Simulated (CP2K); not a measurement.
# C4H10S (diethyl sulfide): HF/STO-3G

Aim: the energy change on altering one bond length of C4H10S (diethyl sulfide) at HF/STO-3G, from 2 runs. 

Program for the calculation: CP2K 2026.2.

3 further runs of the same task are left out: 3 that didn't finish.

## 1. The system as given

C4H10S has 15 atoms, charge 0, and is taken as a singlet. SMILES: `CCSCC`. Geometry: relaxed at PBE0-D4/def2-TZVP. This is one conformer, not always the lowest.

Bond lengths: C1–C2 1.515 Å, C2–S3 1.806 Å, S3–C4 1.806 Å, C4–C5 1.515 Å, C1–H6 1.092 Å, C1–H7 1.094 Å, C1–H8 1.092 Å, C2–H9 1.093 Å, C2–H10 1.093 Å, C4–H11 1.093 Å, C4–H12 1.093 Å, C5–H13 1.092 Å, C5–H14 1.092 Å, C5–H15 1.094 Å. Some angles: C1–C2–S3 114.8°, C2–S3–C4 102.2°, S3–C4–C5 114.8°, C1–C2–H9 110.6°, C1–C2–H10 111.2°, S3–C2–H9 103.6°, S3–C2–H10 109.5°, C2–C1–H6 110.9°, C2–C1–H7 110.4°, C2–C1–H8 111.6°.

## 2. The energy at HF/STO-3G

run.inp reads:

```
&GLOBAL
  PROJECT run
  RUN_TYPE ENERGY
  PRINT_LEVEL MEDIUM
&END GLOBAL

&FORCE_EVAL
  METHOD Quickstep
  &DFT
    BASIS_SET_FILE_NAME ./sto_3g.basis
    POTENTIAL_FILE_NAME POTENTIAL
    &QS
      METHOD GAPW
      EPS_DEFAULT 1.0E-10
    &END QS
    &MGRID
      CUTOFF 280
      REL_CUTOFF 50
      NGRIDS 4
    &END MGRID
    &POISSON
      PERIODIC NONE
      POISSON_SOLVER MULTIPOLE
    &END POISSON
    # SCF settings
    &SCF
      SCF_GUESS ATOMIC
      EPS_SCF 1.0E-06
      MAX_SCF 50
      &OT
        MINIMIZER CG
        PRECONDITIONER FULL_ALL
      &END OT
      &OUTER_SCF
        EPS_SCF 1.0E-06
        MAX_SCF 5
      &END OUTER_SCF
    &END SCF
    # functional
    &XC
      &XC_FUNCTIONAL NONE
      &END XC_FUNCTIONAL
      &HF
        FRACTION 1
        &SCREENING
          EPS_SCHWARZ 1.0E-10
        &END SCREENING
        &MEMORY
          MAX_MEMORY 1050
        &END MEMORY
      &END HF
    &END XC
    # extra output
    &PRINT
      &MOMENTS
        PERIODIC F
        REFERENCE COM
        MAX_MOMENT 1
      &END MOMENTS
      &MO_CUBES
        NLUMO 3
        NHOMO -1
        WRITE_CUBE F
      &END MO_CUBES
      &LOWDIN ON
      &END LOWDIN
      &HIRSHFELD OFF
      &END HIRSHFELD
      &MO_MOLDEN ON
        NDIGITS 8
        NLUMO 3
      &END MO_MOLDEN
    &END PRINT
  &END DFT
  &SUBSYS
    &CELL
      ABC 12.3 10.1 10.4
      PERIODIC NONE
    &END CELL
    &COORD
      C      4.210950     5.188550     4.889050
      C      5.275150     4.330250     4.235350
      S      6.419250     3.534450     5.384150
      C      7.231050     4.951250     6.156150
      C      8.036550     5.817350     5.208850
      H      3.641450     4.612050     5.620450
      H      3.517650     5.576250     4.137150
      H      4.647250     6.047550     5.403650
      H      4.818750     3.490950     3.704350
      H      5.840250     4.898450     3.492250
      H      6.491550     5.543150     6.701450
      H      7.881650     4.496650     6.907750
      H      8.782350     5.223150     4.677450
      H      7.398850     6.300350     4.465150
      H      8.552350     6.609050     5.759850
    &END COORD
    &KIND C
      BASIS_SET STO-3G
      POTENTIAL ALL
      LEBEDEV_GRID 194
      RADIAL_GRID 100
    &END KIND
    &KIND S
      BASIS_SET STO-3G
      POTENTIAL ALL
      LEBEDEV_GRID 194
      RADIAL_GRID 100
    &END KIND
    &KIND H
      BASIS_SET STO-3G
      POTENTIAL ALL
      LEBEDEV_GRID 194
      RADIAL_GRID 100
    &END KIND
  &END SUBSYS
&END FORCE_EVAL
```

Run with:

```console
OMP_NUM_THREADS=1 cp2k.psmp -i run.inp -o run.out
```

What it wrote (excerpt; [...] marks lines left out):

```text
CP2K| version string:                                       CP2K version 2026.2
[...]
 GLOBAL| Method name                                                        CP2K
[...]
 GLOBAL| Run type                                                         ENERGY
[...]
 DFT| Spin restricted Kohn-Sham (RKS) calculation                            RKS
 DFT| Multiplicity                                                             1
[...]
 DFT| Charge                                                                   0
[...]
 QS| Method:                                                                GAPW
[...]
 QS| Density cutoff [a.u.]:                                                140.0
[...]
 QS| Relative density cutoff [a.u.]:                                        25.0
[...]
                             - Atoms:                                         15
[...]
                             - Spherical basis functions:                     39
[...]
 Number of electrons:                                                         50
[...]
     1 OT CG       0.15E+00    1.3     0.40583103      -528.9938079165 -5.29E+02
[...]
    37 OT CG       0.26E+00    0.3     0.00000075      -548.6398259528 -1.87E-10
  *** SCF run converged in    37 steps ***
[...]
  Overlap energy of the core charge distribution:               0.00000836344603
  Self energy of the core charge distribution:               -302.49921819373878
  Core Hamiltonian energy:                                   -244.88430538677525
  Hartree energy:                                              94.92464320819643
  Exchange-correlation energy:                                  0.00000000000000
  Hartree-Fock Exchange energy:                               -49.60657138287029
[...]
                     Mulliken Population Analysis
 #  Atom  Element  Kind  Atomic population                           Net charge
       1     C        1          6.176511                             -0.176511
       2     C        1          6.188062                             -0.188062
       3     S        2         15.861951                              0.138049
       4     C        1          6.188026                             -0.188026
       5     C        1          6.176500                             -0.176500
       6     H        3          0.938831                              0.061169
       7     H        3          0.940682                              0.059318
       8     H        3          0.943299                              0.056701
       9     H        3          0.937895                              0.062105
      10     H        3          0.943736                              0.056264
      11     H        3          0.943736                              0.056264
      12     H        3          0.938011                              0.061989
[...]
  Dipole moment [Debye]
    X= -0.1381187E+00 Y=  0.9182314E+00 Z= -0.1568069E+00  Total=      0.9417081
[...]
 HOMO - LUMO gap [eV] :   19.119431
 ENERGY| Total FORCE_EVAL ( QS ) energy [hartree]           -548.639825952758997
[...]
```

It took 23 s on 1 thread of Arm Neoverse V1, shared host; peak memory 0.62 GiB.

## 3. The distorted shape

qs.inp reads:

```
&GLOBAL
  PROJECT_NAME qs
  RUN_TYPE ENERGY
  PRINT_LEVEL MEDIUM
&END GLOBAL

&FORCE_EVAL
  METHOD QS
  &DFT
    BASIS_SET_FILE_NAME ./sto_3g.basis
    POTENTIAL_FILE_NAME POTENTIAL
    CHARGE 0
    MULTIPLICITY 1
    &QS
      METHOD GAPW
      EPS_DEFAULT 1.0E-10
    &END QS
    &MGRID
      CUTOFF 280
      REL_CUTOFF 50
      NGRIDS 4
    &END MGRID
    # cluster boundary conditions
    &POISSON
      PERIODIC NONE
      POISSON_SOLVER MULTIPOLE
    &END POISSON
    &SCF
      SCF_GUESS ATOMIC
      EPS_SCF 1.0E-07
      MAX_SCF 80
      ADDED_MOS 10
      &DIAGONALIZATION
        ALGORITHM STANDARD
      &END DIAGONALIZATION
      &MIXING
        METHOD DIRECT_P_MIXING
        ALPHA 0.4
      &END MIXING
    &END SCF
    # exchange and correlation
    &XC
      &XC_FUNCTIONAL NONE
      &END XC_FUNCTIONAL
      # exact exchange
      &HF
        FRACTION 1
        &SCREENING
          EPS_SCHWARZ 1.0E-10
          SCREEN_ON_INITIAL_P F
        &END SCREENING
        &INTERACTION_POTENTIAL
          POTENTIAL_TYPE COULOMB
        &END INTERACTION_POTENTIAL
        &MEMORY
          MAX_MEMORY 1050
        &END MEMORY
      &END HF
    &END XC
    # extra output
    &PRINT
      &MOMENTS
        PERIODIC F
        REFERENCE COM
        MAX_MOMENT 1
      &END MOMENTS
      &MO ON
        ENERGIES T
        OCCUPATION_NUMBERS T
        NDIGITS 6
        &EACH
          QS_SCF 0
        &END EACH
        ADD_LAST NUMERIC
      &END MO
      &LOWDIN ON
      &END LOWDIN
      &HIRSHFELD OFF
      &END HIRSHFELD
    &END PRINT
  &END DFT
  &SUBSYS
    &CELL
      ABC [angstrom] 12.6 10.1 10.4
      PERIODIC NONE
    &END CELL
    &COORD
      SCALED T
      C    0.33343690   0.53921426   0.48895942
      C    0.44323770   0.42873762   0.40724519
      S    0.53403929   0.34994554   0.51770673
      C    0.59846786   0.49022277   0.59193750
      C    0.66239643   0.57597525   0.50085096
      H    0.28823849   0.48213505   0.55928635
      H    0.27841310   0.57760040   0.41666135
      H    0.36806389   0.62426376   0.53844019
      H    0.40701548   0.34563861   0.35618750
      H    0.48808690   0.48499505   0.33579327
      H    0.53977738   0.54882673   0.64437019
      H    0.65010278   0.44521287   0.66420673
      H    0.72158690   0.51714356   0.44975481
      H    0.61178532   0.62379703   0.42934135
      H    0.70333294   0.65436139   0.55383173
    &END COORD
    &KIND C
      BASIS_SET STO-3G
      POTENTIAL ALL
      LEBEDEV_GRID 194
      RADIAL_GRID 100
    &END KIND
    &KIND S
      BASIS_SET STO-3G
      POTENTIAL ALL
      LEBEDEV_GRID 194
      RADIAL_GRID 100
    &END KIND
    &KIND H
      BASIS_SET STO-3G
      POTENTIAL ALL
      LEBEDEV_GRID 194
      RADIAL_GRID 100
    &END KIND
  &END SUBSYS
&END FORCE_EVAL
```

Run with:

```console
OMP_NUM_THREADS=1 cp2k.psmp qs.inp > qs.out
```

What it wrote (excerpt; [...] marks lines left out):

```text
CP2K| version string:                                       CP2K version 2026.2
[...]
 GLOBAL| Method name                                                        CP2K
[...]
 GLOBAL| Run type                                                         ENERGY
[...]
 DFT| Spin restricted Kohn-Sham (RKS) calculation                            RKS
 DFT| Multiplicity                                                             1
[...]
 DFT| Charge                                                                   0
[...]
 QS| Method:                                                                GAPW
[...]
 QS| Density cutoff [a.u.]:                                                140.0
[...]
 QS| Relative density cutoff [a.u.]:                                        25.0
[...]
                             - Atoms:                                         15
[...]
                             - Spherical basis functions:                     39
[...]
 Number of electrons:                                                         50
[...]
     1 P_Mix/Diag. 0.40E+00    1.3     1.14890722      -547.0443026213 -5.47E+02
[...]
    17 DIIS/Diag.  0.30E-07    0.4     0.00000004      -548.5621110061 -1.14E-13
  *** SCF run converged in    17 steps ***
[...]
  Overlap energy of the core charge distribution:               0.00000828255450
  Self energy of the core charge distribution:               -302.49921819373878
  Core Hamiltonian energy:                                   -245.10967828868905
  Hartree energy:                                              95.11534948987232
  Exchange-correlation energy:                                  0.00000000000000
  Hartree-Fock Exchange energy:                               -49.47441423160485
[...]
  Dipole moment [Debye]
    X=  0.4309717E-01 Y=  0.8461138E+00 Z= -0.1163288E+00  Total=      0.8551599
 ENERGY| Total FORCE_EVAL ( QS ) energy [hartree]           -548.562111006100963
[...]
```

Run time: 8.1 s. Hardware: 1 thread of Arm Neoverse V1, shared host; peak memory 0.63 GiB.

## 4. Results

At HF/STO-3G:

| quantity | value |
| --- | --- |
| first shape: total energy | -548.63983 Eh |
| first shape: dipole moment | 0.94 D |
| first shape: HOMO energy | -6.55 eV |
| first shape: LUMO energy | 12.56 eV |
| first shape: HOMO–LUMO gap | 19.12 eV |
| distorted shape: total energy | -548.56211 Eh |
| distorted shape: dipole moment | 0.86 D |
| distorted shape: HOMO energy | -6.46 eV |
| distorted shape: LUMO energy | 9.75 eV |
| distorted shape: HOMO–LUMO gap | 16.22 eV |
| energy change with the C1–C2 bond stretched from 1.515 to 1.970 Å | 2.115 eV |

What this shows: With the C1–C2 bond stretched from 1.515 to 1.970 Å the energy rises by 2.11 eV (204 kJ/mol). The first shape isn't relaxed at this level, so the change isn't measured from a minimum. The minimal basis adds a large error of its own.
